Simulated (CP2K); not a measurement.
# BH2O (SMILES B[O]) at 3 levels

Aim: a comparison of 3 runs (UB3LYP/6-31G*, AM1, PM3) of BH2O. 

The results are computed with CP2K 2026.2.

3 further runs of the same task are left out: 1 that didn't finish, 2 set aside as unsound or not needed.

## Step 1: The system as given

The species is BH2O (4 atoms), meant as a doublet with charge 0. As SMILES, `B[O]`. The B1–H3 distance was set to 1.817 Å, away from the relaxed value. At this shape a bond of the SMILES string is far longer than usual.

Bond lengths: B1–O2 1.281 Å, B1–H4 1.211 Å. Angles: O2–B1–H4 119.9°. A long bond or contact: B1–H3 1.817 Å.

## Step 2: The energy at UB3LYP/6-31G(d) (spherical functions) (run 1)

Input file calc.inp:

```
&GLOBAL
    PROJECT calc
    RUN_TYPE ENERGY
    PRINT_LEVEL MEDIUM
&END GLOBAL

&FORCE_EVAL
    METHOD Quickstep
    &DFT
        BASIS_SET_FILE_NAME ./6_31gs.basis
        POTENTIAL_FILE_NAME POTENTIAL
        CHARGE 0
        MULTIPLICITY 2
        UKS T
        &QS
            METHOD GAPW
            EPS_DEFAULT 1.0E-10
        &END QS
        &MGRID
            CUTOFF 280
            REL_CUTOFF 50
            NGRIDS 4
        &END MGRID
        &POISSON
            PERIODIC NONE
            POISSON_SOLVER MULTIPOLE
        &END POISSON
        &SCF
            SCF_GUESS ATOMIC
            EPS_SCF 1.0E-06
            MAX_SCF 50
            &OT ON
                MINIMIZER DIIS
                PRECONDITIONER FULL_ALL
            &END OT
            &OUTER_SCF
                EPS_SCF 1.0E-06
                MAX_SCF 5
            &END OUTER_SCF
        &END SCF
        &XC
            &XC_FUNCTIONAL
                &HYB_GGA_XC_B3LYP
                &END HYB_GGA_XC_B3LYP
            &END XC_FUNCTIONAL
            &HF
                FRACTION 0.2
                &SCREENING
                    EPS_SCHWARZ 1.0E-10
                    SCREEN_ON_INITIAL_P F
                &END SCREENING
                &INTERACTION_POTENTIAL
                    POTENTIAL_TYPE COULOMB
                &END INTERACTION_POTENTIAL
                &MEMORY
                    MAX_MEMORY 1050
                &END MEMORY
            &END HF
        &END XC
        &PRINT
            &MOMENTS
                PERIODIC F
                REFERENCE COM
                MAX_MOMENT 1
            &END MOMENTS
            &MO_CUBES
                NLUMO 3
                NHOMO -1
                WRITE_CUBE F
            &END MO_CUBES
            &LOWDIN ON
            &END LOWDIN
            &HIRSHFELD OFF
            &END HIRSHFELD
        &END PRINT
    &END DFT
    &SUBSYS
        &CELL
            ABC [angstrom] 9.6 8.8 8.5
            PERIODIC NONE
        &END CELL
        &COORD
            SCALED T
            B    0.52869042   0.49871045   0.50744118
            O    0.63560708   0.46115364   0.58885294
            H    0.36439292   0.40028955   0.53685894
            H    0.53754458   0.59971045   0.41114706
        &END COORD
        &KIND B
            BASIS_SET 6-31Gs
            POTENTIAL ALL
            LEBEDEV_GRID 194
            RADIAL_GRID 100
        &END KIND
        &KIND O
            BASIS_SET 6-31Gs
            POTENTIAL ALL
            LEBEDEV_GRID 194
            RADIAL_GRID 100
        &END KIND
        &KIND H
            BASIS_SET 6-31Gs
            POTENTIAL ALL
            LEBEDEV_GRID 194
            RADIAL_GRID 100
        &END KIND
    &END SUBSYS
&END FORCE_EVAL
```

Launch:

```
$ OMP_NUM_THREADS=1 cp2k.psmp -i calc.inp > calc.out 2>&1
```

What it wrote:

```text
CP2K| version string:                                       CP2K version 2026.2
[...]
 GLOBAL| Method name                                                        CP2K
[...]
 GLOBAL| Run type                                                         ENERGY
[...]
 DFT| Spin unrestricted (spin-polarized) Kohn-Sham calculation               UKS
 DFT| Multiplicity                                                             2
[...]
 DFT| Charge                                                                   0
[...]
 FUNCTIONAL| HYB_GGA_XC_B3LYP:
[...]
 QS| Method:                                                                GAPW
[...]
 QS| Density cutoff [a.u.]:                                                140.0
[...]
 QS| Relative density cutoff [a.u.]:                                        25.0
[...]
                             - Atoms:                                          4
[...]
                             - Spherical basis functions:                     32
[...]
 Number of electrons:                                                          8
[...]
     1 OT DIIS     0.15E+00    2.2     0.12351104       -99.2520722064 -9.93E+01
[...]
    44 OT DIIS     0.15E+00    1.5     0.00000089      -101.1949342800 -5.15E-10
  *** SCF run converged in    44 steps ***
[...]
  Overlap energy of the core charge distribution:               0.00002442640917
  Self energy of the core charge distribution:                -91.98340595441424
  Core Hamiltonian energy:                                    -12.21581993887804
  Hartree energy:                                              29.86107342741631
  Exchange-correlation energy:                                 -4.33236933010232
  Hartree-Fock Exchange energy:                                -2.53093968070984
[...]
 ENERGY| Total FORCE_EVAL ( QS ) energy [hartree]           -101.194934279959796
[...]
```

It took 68 s on 1 thread of Arm Neoverse V1, shared host; peak memory 0.54 GiB.

## Step 3: A single-point energy at AM1 (run 2)

Input file job.inp:

```
&GLOBAL
 PROJECT_NAME job
 RUN_TYPE ENERGY
 PRINT_LEVEL MEDIUM
&END GLOBAL

&FORCE_EVAL
 METHOD Quickstep
 &DFT
  MULTIPLICITY 2
  SPIN_POLARIZED T
  &QS
   METHOD AM1
   EPS_DEFAULT 1.0E-10
   &SE
    &COULOMB
     CUTOFF [angstrom] 50
     RC_RANGE [angstrom] 0
    &END COULOMB
    &EXCHANGE
     CUTOFF [angstrom] 50
     RC_RANGE [angstrom] 0
    &END EXCHANGE
   &END SE
  &END QS
  &POISSON
   PERIODIC NONE
   POISSON_SOLVER ANALYTIC
  &END POISSON
  &SCF
   SCF_GUESS ATOMIC
   EPS_SCF 1.0E-07
   MAX_SCF 80
   ADDED_MOS 8
   &DIAGONALIZATION
    ALGORITHM STANDARD
   &END DIAGONALIZATION
   &MIXING
    METHOD DIRECT_P_MIXING
    ALPHA 0.4
   &END MIXING
  &END SCF
  &PRINT
   &MOMENTS
    PERIODIC F
    REFERENCE COM
    MAX_MOMENT 1
   &END MOMENTS
   &MO ON
    ENERGIES T
    OCCUPATION_NUMBERS T
    NDIGITS 6
    &EACH
     QS_SCF 0
    &END EACH
    ADD_LAST NUMERIC
   &END MO
   &HIRSHFELD OFF
   &END HIRSHFELD
  &END PRINT
 &END DFT
 &SUBSYS
  &CELL
   ABC 14.6 13.8 13.5
   PERIODIC NONE
  &END CELL
  &COORD
   B      0.524656     0.278404    -0.098451
   O      1.551056    -0.052096     0.593549
   H     -1.052600    -0.587700     0.151600
   H      0.609656     1.167204    -0.916951
  &END COORD
  &TOPOLOGY
   &CENTER_COORDINATES
   &END CENTER_COORDINATES
  &END TOPOLOGY
 &END SUBSYS
&END FORCE_EVAL
```

Launch:

```
$ OMP_NUM_THREADS=1 cp2k.psmp job.inp > job.out
```

What it wrote:

```text
CP2K| version string:                                       CP2K version 2026.2
[...]
 GLOBAL| Method name                                                        CP2K
[...]
 GLOBAL| Run type                                                         ENERGY
[...]
 *** WARNING in qs_environment.F:2191 :: More ADDED_MOs requested for beta ***
 *** spin than available.                                                  ***
[...]
                             - Atoms:                                          4
[...]
                             - Spherical basis functions:                     10
[...]
 Number of electrons:                                                          6
[...]
     1 P_Mix/Diag. 0.40E+00    0.0     0.43501847       -12.6481069160 -1.26E+01
[...]
    30 DIIS/Diag.  0.90E-07    0.0     0.00000009       -15.2536344034 -1.74E-13
  *** SCF run converged in    30 steps ***
  Core-core repulsion energy [eV]:                            279.63712690015535
  Core Hamiltonian energy [eV]:                              -667.87669200409152
  Two-electron integral energy [eV]:                          -53.66587170941579
  Electronic energy [eV]:                                    -694.70962785879942
  Total energy [eV]:                                         -415.07250095864407
  Atomic reference energy [eV]:                               415.59558271896765
  Heat of formation [kcal/mol]:                                12.06255290964980
[...]
 SE_DIPOLE| Moment [Debye]          1.92639762      -0.92722266       1.59218307
 SE_DIPOLE| Derivative [a.u.]       0.00000000       0.00000000       0.00000000
 ENERGY| Total FORCE_EVAL ( QS ) energy [hartree]            -15.253634403405645
[...]
```

Run time: 0.3 s. Hardware: 1 thread of Arm Neoverse V1, shared host.

## Step 4: A single-point energy at PM3 (run 3)

Input file molecule.inp:

```
&GLOBAL
 PROJECT molecule
 RUN_TYPE ENERGY
 PRINT_LEVEL MEDIUM
&END GLOBAL

&FORCE_EVAL
 METHOD Quickstep
 &DFT
  MULTIPLICITY 2
  LSD T
  &QS
   METHOD PM3
   EPS_DEFAULT 1.0E-10
   &SE
    &COULOMB
     CUTOFF [angstrom] 50
     RC_RANGE [angstrom] 0
    &END COULOMB
    &EXCHANGE
     CUTOFF [angstrom] 50
     RC_RANGE [angstrom] 0
    &END EXCHANGE
   &END SE
  &END QS
  &POISSON
   PERIODIC NONE
   POISSON_SOLVER ANALYTIC
  &END POISSON
  &SCF
   SCF_GUESS ATOMIC
   EPS_SCF 1.0E-07
   MAX_SCF 150
   ADDED_MOS 8
   &DIAGONALIZATION
    ALGORITHM STANDARD
   &END DIAGONALIZATION
   &MIXING
    METHOD DIRECT_P_MIXING
    ALPHA 0.4
   &END MIXING
  &END SCF
  &PRINT
   &MOMENTS
    PERIODIC F
    REFERENCE COM
    MAX_MOMENT 1
   &END MOMENTS
   &MO ON
    ENERGIES T
    OCCUPATION_NUMBERS T
    NDIGITS 6
    &EACH
     QS_SCF 0
    &END EACH
    ADD_LAST NUMERIC
   &END MO
   &HIRSHFELD OFF
   &END HIRSHFELD
  &END PRINT
 &END DFT
 &SUBSYS
  &CELL
   ABC 10.6 9.8 9.5
   PERIODIC NONE
  &END CELL
  &COORD
   B      5.575428     4.888652     4.813250
   O      6.601828     4.558152     5.505250
   H      3.998172     4.022548     5.063301
   H      5.660428     5.777452     3.994750
  &END COORD
 &END SUBSYS
&END FORCE_EVAL
```

Launch:

```
$ OMP_NUM_THREADS=1 cp2k.psmp -i molecule.inp -o molecule.out
```

What it wrote:

```text
CP2K| version string:                                       CP2K version 2026.2
[...]
 GLOBAL| Method name                                                        CP2K
[...]
 GLOBAL| Run type                                                         ENERGY
[...]
 *** WARNING in qs_environment.F:2191 :: More ADDED_MOs requested for beta ***
 *** spin than available.                                                  ***
[...]
                             - Atoms:                                          4
[...]
                             - Spherical basis functions:                     10
[...]
 Number of electrons:                                                          6
[...]
     1 P_Mix/Diag. 0.40E+00    0.0     0.33128122       -11.7572991825 -1.18E+01
[...]
    26 DIIS/Diag.  0.97E-07    0.0     0.00000010       -13.9870033305 -7.05E-13
  *** SCF run converged in    26 steps ***
  Core-core repulsion energy [eV]:                            270.76241131045953
  Core Hamiltonian energy [eV]:                              -611.47488264869071
  Two-electron integral energy [eV]:                          -79.78649058027258
  Electronic energy [eV]:                                    -651.36812793882700
  Total energy [eV]:                                         -380.60571662836747
  Atomic reference energy [eV]:                               380.58462521896763
  Heat of formation [kcal/mol]:                                -0.48637949384212
[...]
 SE_DIPOLE| Moment [Debye]          2.15104346      -0.19564076       0.97513631
 SE_DIPOLE| Derivative [a.u.]       0.00000000       0.00000000       0.00000000
 ENERGY| Total FORCE_EVAL ( QS ) energy [hartree]            -13.987003330470623
[...]
```

It took 0.3 s on 1 thread of Arm Neoverse V1, shared host.

## Step 5: All runs side by side

```tsv
run	level	scheme	SCF convergence threshold	energy (Eh)	dipole moment (D)	HOMO energy (eV)	LUMO energy (eV)	wall time
1	UB3LYP/6-31G* (spherical functions)	GAPW	1e-06	-101.194934	1.76	-8.65	-4.83	68 s
2	AM1	–	1e-07	-15.253634	2.67	-10.97	-1.21	0.3 s
3	PM3	–	1e-07	-13.987003	2.37	-11.24	-1.19	0.3 s
```

## Step 6: Results

```
                                 quantity          value
                      run 3: total energy   -13.98700 Eh
                     run 3: dipole moment         2.37 D
run 3: HOMO energy (highest over α and β)      -11.24 eV
 run 3: LUMO energy (lowest over α and β)       -1.19 eV
                 run 3: heat of formation  -0.5 kcal/mol
```

In words: The dipole moment (its size) runs from 1.76 D (UB3LYP/6-31G*) to 2.67 D (AM1). The two ends differ in method and basis and Hamiltonian. Force-field and semi-empirical energies have zeros of their own, so their totals don't compare. All runs together took 68 s, the longest 68 s.
